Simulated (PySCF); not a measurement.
**SiNH4 (SMILES [NH][SiH3]) at FCI/STO-3G**

What is the energy change on altering one bond length of SiNH4 at FCI/STO-3G? 

The calculation is run with PySCF 2.14.0.

8 further runs of the same task are left out: 8 set aside as unsound or not needed.

## 1. The molecule

SiNH4 has 6 atoms, charge 0, and is taken as a doublet. SMILES: `[NH][SiH3]`. The coordinates come from a PBE0-D4/def2-TZVP relaxation.

Bond lengths: N1–Si2 1.753 Å, N1–H3 1.023 Å, Si2–H4 1.491 Å, Si2–H5 1.491 Å, Si2–H6 1.481 Å. Angles: N1–Si2–H4 110.8°, N1–Si2–H5 109.1°, N1–Si2–H6 109.3°, Si2–N1–H3 111.9°, H4–Si2–H5 108.6°, H4–Si2–H6 109.5°, H5–Si2–H6 109.5°.

## 2. A single-point energy at FCI/STO-3G

job.py

```python
from pyscf import gto, scf, mcscf

mol = gto.M(
    atom='''
N        0.592100      -0.835200       0.909500
Si      -0.203700       0.347600      -0.110000
H        0.922800      -1.640700       0.372700
H       -1.310600      -0.282300      -0.885500
H        0.789500       0.911800      -1.068900
H       -0.748100       1.434800       0.736200
''',
    spin=1,
    verbose=3,
    basis='sto-3g',
    max_memory=1860,
)

mf = scf.ROHF(mol)
mf.conv_tol = 1e-10
mf.kernel()
if not mf.converged:
    mf = mf.newton().run(mf.mo_coeff, mf.mo_occ)

cas = mcscf.CASCI(mf, mf.mo_coeff.shape[-1] - 6, (mol.nelec[0] - 6, mol.nelec[1] - 6))  # full CI above the frozen core
cas.fix_spin_(ss=0.75)
cas.kernel()
energy = cas.e_tot
print(f'total energy: {energy:.8f} hartree')
```

The run is started by

```console
OMP_NUM_THREADS=1 python job.py
```

What it wrote:

```text
converged SCF energy = -341.623617608543
CASCI E = -341.726873678529  E(CI) = -33.4585411047594  S^2 = 0.7500000
total energy: -341.72687368 hartree
```

Wall time 6.9 s (1 thread of Intel Xeon Platinum 8375C at 2.90GHz (Ice Lake), shared host); peak memory 0.27 GiB.

## 3. The distorted shape, same level

run.py

```python
from pyscf import gto, mcscf

mol = gto.M(
    atom='''
N      3.628941    -0.149923     3.477249
Si     2.125097     2.085245     1.550673
H      4.253874    -1.672098     2.462844
H     -2.476675    -0.533470    -1.673352
H      4.001973     3.151428    -0.261385
H      1.096330     4.139755     3.149760
''',
    spin=1,
    unit='bohr',
    basis='sto-3g',
    verbose=4,
    max_memory=1860,
)

myscf = mol.ROHF()
myscf.conv_tol = 1e-10
myscf.kernel()
if not myscf.converged:
    myscf = myscf.newton().run(myscf.mo_coeff, myscf.mo_occ)

cas = mcscf.CASCI(myscf, myscf.mo_coeff.shape[-1] - 6, (mol.nelec[0] - 6, mol.nelec[1] - 6))  # full CI above the frozen core
cas.fix_spin_(ss=0.75)
cas.kernel()
energy = cas.e_tot
print('Final energy', energy)
```

The run is started by

```console
OMP_NUM_THREADS=1 python run.py
```

What it wrote:

```text
PySCF version 2.14.0

[INPUT] num. atoms = 6
[INPUT] num. electrons = 25
[INPUT] charge = 0
[INPUT] spin (= nelec alpha-beta = 2S) = 1
[INPUT] symmetry False subgroup None
[INPUT] Mole.unit = bohr
[INPUT] Symbol           X                Y                Z      unit          X                Y                Z       unit  Magmom
[INPUT]  1 N      1.920352876973  -0.079335834993   1.840080927494 AA    3.628941000000  -0.149923000000   3.477249000000 Bohr   0.0
[INPUT]  2 Si     1.124552903394   1.103464133185   0.820580813189 AA    2.125097000000   2.085245000000   1.550673000000 Bohr   0.0
[INPUT]  3 H      2.251053178925  -0.884836156025   1.303280918851 AA    4.253874000000  -1.672098000000   2.462844000000 Bohr   0.0
[INPUT]  4 H     -1.310599968855  -0.282300166709  -0.885499744247 AA   -2.476675000000  -0.533470000000  -1.673352000000 Bohr   0.0
[INPUT]  5 H      2.117752910317   1.667663879455  -0.138318985276 AA    4.001973000000   3.151428000000  -0.261385000000 Bohr   0.0
[INPUT]  6 H      0.580152851648   2.190664004792   1.666781211867 AA    1.096330000000   4.139755000000   3.149760000000 Bohr   0.0

nuclear repulsion = 53.2239922623667
number of shells = 12
number of NR pGTOs = 54
number of NR cGTOs = 18
basis = sto-3g
ecp = {}

******** <class 'pyscf.scf.rohf.ROHF'> ********
method = ROHF
initial guess = minao
damping factor = 0
level_shift factor = 0
DIIS = <class 'pyscf.scf.diis.CDIIS'>
diis_start_cycle = 1
diis_space = 8
diis_damp = 0
SCF conv_tol = 1e-10
SCF conv_tol_grad = None
SCF max_cycles = 50
direct_scf = True
direct_scf_tol = 1e-13
num. doubly occ = 12  num. singly occ = 1
Set gradient conv threshold to 1e-05
init E= -340.808529522186
  HOMO = -0.132442909549133  LUMO = 0.00167152946157201  gap/eV = 3.64944
cycle= 1 E= -341.220260423103  delta_E= -0.412  |g|= 0.585  |ddm|= 1.99
  HOMO = -0.0278612521959205  LUMO = 0.211791936531582  gap/eV = 6.52130
cycle= 2 E= -340.620920708215  delta_E= 0.599  |g|= 1.06  |ddm|= 1.92

WARN: HOMO 0.103888867458697 >= LUMO -0.0427230193088023

cycle= 3 E= -340.872535037795  delta_E= -0.252  |g|= 0.314  |ddm|= 2.24
  HOMO = -0.125235444317204  LUMO = 0.127626228200519  gap/eV = 6.88072
cycle= 4 E= -341.392542772569  delta_E= -0.52  |g|= 0.129  |ddm|= 1.66
  HOMO = -0.128077935671318  LUMO = 0.155258161848662  gap/eV = 7.70997
cycle= 5 E= -341.402000948158  delta_E= -0.00946  |g|= 0.0528  |ddm|= 0.222
  HOMO = -0.13342898203315  LUMO = 0.171682472448238  gap/eV = 8.30251
cycle= 6 E= -341.402625073122  delta_E= -0.000624  |g|= 0.0677  |ddm|= 0.17
  HOMO = -0.131687830559399  LUMO = 0.180207837440102  gap/eV = 8.48711
cycle= 7 E= -341.403952979471  delta_E= -0.00133  |g|= 0.0656  |ddm|= 0.115
  HOMO = -0.125964694943758  LUMO = 0.178771843611602  gap/eV = 8.29230
cycle= 8 E= -341.40388802069  delta_E= 6.5e-05  |g|= 0.0578  |ddm|= 0.0864
  HOMO = -0.120810773356042  LUMO = 0.17633912926586  gap/eV = 8.08586
cycle= 9 E= -341.405083260869  delta_E= -0.0012  |g|= 0.0434  |ddm|= 0.0628
  HOMO = -0.111839628108088  LUMO = 0.173851883226255  gap/eV = 7.77406
cycle= 10 E= -341.405560155673  delta_E= -0.000477  |g|= 0.0253  |ddm|= 0.0309
  HOMO = -0.0966488948100326  LUMO = 0.173051262916789  gap/eV = 7.33892
cycle= 11 E= -341.405865151971  delta_E= -0.000305  |g|= 0.00262  |ddm|= 0.038
  HOMO = -0.094172155370171  LUMO = 0.172575011081276  gap/eV = 7.25856
cycle= 12 E= -341.405870891618  delta_E= -5.74e-06  |g|= 0.000557  |ddm|= 0.00657
  HOMO = -0.0943975722062607  LUMO = 0.172700438343377  gap/eV = 7.26811
cycle= 13 E= -341.405871398513  delta_E= -5.07e-07  |g|= 0.00026  |ddm|= 0.00196
  HOMO = -0.0944535401388443  LUMO = 0.172697593710258  gap/eV = 7.26955
cycle= 14 E= -341.405871482939  delta_E= -8.44e-08  |g|= 8.36e-05  |ddm|= 0.000674
  HOMO = -0.0944348785474262  LUMO = 0.172691862077399  gap/eV = 7.26889
cycle= 15 E= -341.405871492502  delta_E= -9.56e-09  |g|= 3.66e-05  |ddm|= 0.00026
  HOMO = -0.0944391579267412  LUMO = 0.172691752138667  gap/eV = 7.26900
cycle= 16 E= -341.405871494266  delta_E= -1.76e-09  |g|= 2.19e-05  |ddm|= 0.000113
  HOMO = -0.0944415498159821  LUMO = 0.172692501829981  gap/eV = 7.26909
cycle= 17 E= -341.405871495183  delta_E= -9.17e-10  |g|= 1.22e-05  |ddm|= 7.96e-05
  HOMO = -0.0944410420244038  LUMO = 0.172692713036266  gap/eV = 7.26908
cycle= 18 E= -341.405871495496  delta_E= -3.13e-10  |g|= 8e-06  |ddm|= 4.35e-05
  HOMO = -0.0944417971446366  LUMO = 0.172693342381825  gap/eV = 7.26912
cycle= 19 E= -341.405871495656  delta_E= -1.6e-10  |g|= 4.76e-06  |ddm|= 3.59e-05
  HOMO = -0.0944415615233831  LUMO = 0.17269325820417  gap/eV = 7.26911
cycle= 20 E= -341.405871495728  delta_E= -7.26e-11  |g|= 2.17e-06  |ddm|= 2.74e-05
  HOMO = -0.0944416215714247  LUMO = 0.17269330597585  gap/eV = 7.26911
Extra cycle  E= -341.405871495735  delta_E= -7.16e-12  |g|= 1.62e-06  |ddm|= 5.47e-06
converged SCF energy = -341.405871495735

******** <class 'pyscf.mcscf.casci.CASCI'> ********
CAS (7e+6e, 12o), ncore = 6, nvir = 0
natorb = False
canonicalization = True
sorting_mo_energy = False
******** <class 'pyscf.fci.addons.SpinPenaltyFCISolver'> ********
max. cycles = 200
conv_tol = 1e-08
davidson only = True
linear dependence = 1e-12
level shift = 0.001
max iter space = 12
nroots = 1
pspace_size = 400
spin = None
Density matrix diagonal elements [1.98528264 1.97636486 1.96988218 1.96167534 1.94711021 1.70915058
 1.00046775 0.32122505 0.03677909 0.03323112 0.03183835 0.02699283]
CASCI converged
CASCI E = -341.582655802909  E(CI) = -31.9482914229047  S^2 = 0.7500000
Final energy -341.5826558029085
```

Wall time 18 s (1 thread of Intel Xeon Platinum 8375C at 2.90GHz (Ice Lake), shared host); peak memory 0.28 GiB.

## 4. Summary of results

Level: FCI/STO-3G, 6 core orbitals frozen.

| quantity | value |
| --- | --- |
| first shape: total energy | -341.72687 Eh |
| first shape: dipole moment (Hartree–Fock density) | 1.58 D |
| first shape: correlation energy (6 core orbitals frozen) | -103.3 mEh |
| distorted shape: total energy | -341.58266 Eh |
| distorted shape: dipole moment (Hartree–Fock density) | 2.27 D |
| distorted shape: correlation energy (6 core orbitals frozen) | -176.8 mEh |
| energy change with the Si2–H4 bond stretched from 1.491 to 3.280 Å | 3.924 eV |

What this shows: With the Si2–H4 bond stretched from 1.491 to 3.280 Å the energy rises by 3.92 eV (90 kcal/mol). The first shape isn't relaxed at this level, so the change isn't measured from a minimum. The minimal basis adds a large error of its own. Mulliken charges (first shape) of the mean-field density run from -0.42 on N1 to +0.76 on Si2; they depend strongly on the basis. Mulliken charges (distorted shape) of the mean-field density run from -0.43 on N1 to +0.62 on Si2.
